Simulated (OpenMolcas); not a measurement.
# HS (SMILES [SH]) at 6 levels

Aim: a comparison of 6 runs (UHF/3-21G, U-r2SCAN/3-21G, UM06-2X/3-21G, UPBE/3-21G, UPBE0/3-21G, USVWN5/3-21G) of HS. 

The calculation is run with OpenMolcas 26.06.

## 1. The system as given

HS has 2 atoms, charge 0, and is taken as a doublet. SMILES: `[SH]`. The S1–H2 distance was set to 3.364 Å, away from the relaxed value.

## 2. The energy at UHF/3-21G (run 1)

run.input reads:

```
* HS Hartree-Fock
>>> EXPORT MOLCAS_PRINT=2

&GATEWAY
 BasLib
 $CurrDir
 Coord
 2
 bohr
 S      4.34303472    -1.41963407     2.23334825
 H     -1.08576104     0.35490946    -0.55833848
 Basis
 3-21G
 Group
 NoSym

&SEWARD

&SCF
 UHF
 Spin
 2
 Thresholds
 1e-10 1e-07 1e-07 1e-05
 PrOrbitals
 1 1
```

The basis set 3-21G is read from a file made from the Basis Set Exchange's data (not shown).

On the command line:

```bash
$ export MOLCAS_MEM=1860
$ pymolcas run.input > run.log
```

Standard output:

```text
--- Start Module: gateway ---
[...]
--- Stop Module: gateway /rc=_RC_ALL_IS_WELL_ ---
--- Start Module: seward ---
[...]
      Basis functions           15
--- Stop Module: seward /rc=_RC_ALL_IS_WELL_ ---
--- Start Module: scf ---
[...]
       Convergence after  14 Iterations
[...]
::    Total SCF energy                               -396.0481008039
[...]
      Total spin, S                                     0.9115871286
[...]
      Total electronic charge=   17.000000
      Total            charge=   -0.000000
[...]
      Dipole Moment (debye):
      Origin of the operator (angstrom)=    2.2104   -0.7225    1.1367
                   X= -2.7125E-02               Y=  8.8665E-03               Z= -1.3949E-02           Total=  3.1764E-02
      Quadrupole Moment (debye*angstrom):
[...]
--- Stop Module: scf /rc=_RC_ALL_IS_WELL_ ---
[...]
```

It took 1.8 s on 1 thread of Intel Xeon Platinum 8488C (Sapphire Rapids), shared host; peak memory 0.37 GiB.

## 3. The energy at U-r2SCAN/3-21G (run 2)

run.inp reads:

```
&GATEWAY
BasLib
$CurrDir
Coord
2
bohr
S      4.34303472    -1.41963407     2.23334825
H     -1.08576104     0.35490946    -0.55833848
Basis
3-21G
Group
NoSym
&SEWARD
GridInput
Grid=UltraFine
End of Grid
&SCF
UHF
Spin
2
KSDFT
2
1.0 MGGA_X_R2SCAN
1.0 MGGA_C_R2SCAN
Thresholds
1e-10 1e-07 1e-07 1e-05
PrOrbitals
1 1
```

The basis set 3-21G is read from a file made from the Basis Set Exchange's data (not shown).

On the command line:

```bash
$ export MOLCAS_MEM=1860
$ pymolcas run.inp > run.log
```

Standard output:

```text
--- Start Module: gateway ---
[...]
--- Stop Module: gateway /rc=_RC_ALL_IS_WELL_ ---
--- Start Module: seward ---
[...]
      Basis functions           15
--- Stop Module: seward /rc=_RC_ALL_IS_WELL_ ---
--- Start Module: scf ---
[...]
       Convergence after  15 Iterations
[...]
::    Total KS-DFT energy                            -396.5874883462
[...]
      Total spin, S                                     0.9143342193
[...]
      Total electronic charge=   17.000000
      Total            charge=   -0.000000
[...]
      Dipole Moment (debye):
      Origin of the operator (angstrom)=    2.2104   -0.7225    1.1367
                   X=  5.6405E-02               Y= -1.8437E-02               Z=  2.9006E-02           Total=  6.6052E-02
      Quadrupole Moment (debye*angstrom):
[...]
--- Stop Module: scf /rc=_RC_ALL_IS_WELL_ ---
[...]
```

It took 4.5 s on 1 thread of Intel Xeon Platinum 8488C (Sapphire Rapids), shared host; peak memory 0.37 GiB.

Runs 3 to 4 aren't shown in full; the table further down has their settings and results.

## 4. The energy at UPBE0/3-21G (run 5)

run.inp reads:

```
&GATEWAY
BasLib=$CurrDir
Coord
2
bohr
S      4.34303472    -1.41963407     2.23334825
H     -1.08576104     0.35490946    -0.55833848
Basis=3-21G
Group=NoSym
&SEWARD
GridInput
Grid=UltraFine
End of Grid
&SCF
UHF
Spin=2
KSDFT=PBE0
Thresholds=1e-10 1e-07 1e-07 1e-05
PrOrbitals=1 1
```

The basis set 3-21G is read from a file made from the Basis Set Exchange's data (not shown).

On the command line:

```bash
$ export MOLCAS_MEM=1860
$ pymolcas run.inp > run.log
```

Standard output:

```text
--- Start Module: gateway ---
[...]
--- Stop Module: gateway /rc=_RC_ALL_IS_WELL_ ---
--- Start Module: seward ---
[...]
      Basis functions           15
--- Stop Module: seward /rc=_RC_ALL_IS_WELL_ ---
--- Start Module: scf ---
[...]
       Convergence after  14 Iterations
[...]
::    Total KS-DFT energy                            -396.5039717267
[...]
      Total spin, S                                     0.9057710237
[...]
      Total electronic charge=   17.000000
      Total            charge=   -0.000000
[...]
      Dipole Moment (debye):
      Origin of the operator (angstrom)=    2.2104   -0.7225    1.1367
                   X= -1.4779E-01               Y=  4.8308E-02               Z= -7.5997E-02           Total=  1.7306E-01
      Quadrupole Moment (debye*angstrom):
[...]
--- Stop Module: scf /rc=_RC_ALL_IS_WELL_ ---
[...]
```

Wall time 3.6 s (1 thread of Intel Xeon Platinum 8488C (Sapphire Rapids), shared host); peak memory 0.37 GiB.

## 5. The energy at USVWN5/3-21G (run 6)

run.input, as its differences from that of step 2:

```diff
@@ -1,3 +1,2 @@
-* HS Hartree-Fock
->>> EXPORT MOLCAS_PRINT=2
+* HS Kohn-Sham DFT
 
@@ -17,2 +16,5 @@
 &SEWARD
+ GridInput
+ Grid=UltraFine
+ End of Grid
 
@@ -22,2 +24,4 @@
  2
+ KSDFT
+ SVWN5
  Thresholds
```

The basis set 3-21G is read from a file made from the Basis Set Exchange's data (not shown).

On the command line:

```bash
$ export MOLCAS_MEM=1860
$ pymolcas run.input > run.log
```

Standard output:

```text
--- Start Module: gateway ---
[...]
--- Stop Module: gateway /rc=_RC_ALL_IS_WELL_ ---
--- Start Module: seward ---
[...]
      Basis functions           15
--- Stop Module: seward /rc=_RC_ALL_IS_WELL_ ---
--- Start Module: scf ---
[...]
       Convergence after  16 Iterations
[...]
::    Total KS-DFT energy                            -395.2310888324
[...]
      Total spin, S                                     0.9143478157
[...]
      Total electronic charge=   17.000000
      Total            charge=   -0.000000
[...]
      Dipole Moment (debye):
      Origin of the operator (angstrom)=    2.2104   -0.7225    1.1367
                   X= -1.9878E+00               Y=  6.4977E-01               Z= -1.0222E+00           Total=  2.3278E+00
      Quadrupole Moment (debye*angstrom):
[...]
--- Stop Module: scf /rc=_RC_ALL_IS_WELL_ ---
[...]
```

It took 3.3 s on 1 thread of Intel Xeon Platinum 8488C (Sapphire Rapids), shared host; peak memory 0.37 GiB.

## 6. All runs side by side

```
run           level  integration grid  energy (Eh)  dipole moment (D)  HOMO energy (eV)  LUMO energy (eV)  wall time
  1       UHF/3-21G                 –  -396.048101               0.03             -9.93              0.39      1.8 s
  2  U-r2SCAN/3-21G         UltraFine  -396.587488               0.07             -6.06             -5.28      4.5 s
  3   UM06-2X/3-21G         UltraFine  -396.594748              16.14             -8.69                 –       53 s
  4      UPBE/3-21G         UltraFine  -396.457363               0.03             -5.72             -5.57      3.6 s
  5     UPBE0/3-21G         UltraFine  -396.503972               0.17             -7.10             -4.30      3.6 s
  6    USVWN5/3-21G         UltraFine  -395.231089               2.33             -6.00             -6.00      3.3 s
```

## 7. What came out

```
                                 quantity          value
                      run 6: total energy  -395.23109 Eh
                     run 6: dipole moment         2.33 D
run 6: HOMO energy (highest over α and β)       -6.00 eV
 run 6: LUMO energy (lowest over α and β)       -6.00 eV
                              run 6: ⟨S²⟩          1.750
```

**Reading.** The dipole moment runs from 0.03 D (UPBE/3-21G) to 16.14 D (UM06-2X/3-21G). A spread this wide suggests that the runs stand on different electronic states. Totals of different functionals can't be ranked against each other. Spin contamination of the reference: run 6 ⟨S²⟩ = 1.75, run 2 ⟨S²⟩ = 1.75, run 3 ⟨S²⟩ = 1.75, run 4 ⟨S²⟩ = 1.75, run 1 ⟨S²⟩ = 1.74, run 5 ⟨S²⟩ = 1.73. Values this far off mean a mixture of spin states, so those rows aren't the state named. All runs together took 70 s, the longest 53 s.
